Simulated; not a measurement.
in.yaml

```yaml
crystal:
  periodic: [false, false, false]
  atoms:
    - {symbol: B, position_ang: [0.000000, 0.000000, 0.000000]}
    - {symbol: H, position_ang: [0.530797, 1.039994, 1.037636]}
    - {symbol: H, position_ang: [-0.543139, -1.033848, 1.037390]}
    - {symbol: H, position_ang: [-0.528399, 1.035067, -1.043767]}
    - {symbol: H, position_ang: [0.540741, -1.041213, -1.031259]}
basis:
  gaussian: {orbitals: "6-31++G**", point_charges: [{charge: -0.50, position_ang: [4.983, -0.608, 0.636]}]}
magnetization: {spin_polarized: false, initial_magnetization: 1}
correlation: {active_space: {ras: {orbitals: [4, 1, 38], electrons: 9, max_holes: 2, max_particles: 2}, fixed_orbitals: true}}
accuracy: high
```

```sh
$ dft run in.yaml --threads 1 --pin off --events-out ev --progress --plain --max-ram 2393MiB
```

Log:

```
912 factors; integrals over basis functions are off by at most 2.7e-9 eV
mean field evaluation 1: about -727.4611 eV, gradient 8.6e0 eV
mean field evaluation 2: about -727.4620 eV, gradient 8.6e0 eV
mean field evaluation 4: about -727.9809 eV, gradient 3.5e-1 eV
mean field evaluation 8: about -727.9816 eV, gradient 9.1e-5 eV
mean field evaluation 16: about -727.7669 eV, gradient 1.7e0 eV
mean field -727.98164451 eV, -26.7528319920 hartree, gradient 8.4e-8 eV, S^2 0.750000; 4 other end points of the search recorded, 0 dependent functions left out
reference -727.98164451 eV, -26.7528319920 hartree; 5, 4 occupied and 38, 39 virtual orbitals, 912 factors
state -732.01000189 eV, -26.9008713952 hartree
Total energy: -732.01000189 eV, -26.9008713952 hartree
```

Ran on 1 thread of Intel Xeon, shared host: 7.5 s wall, 0.13 GiB peak host memory.
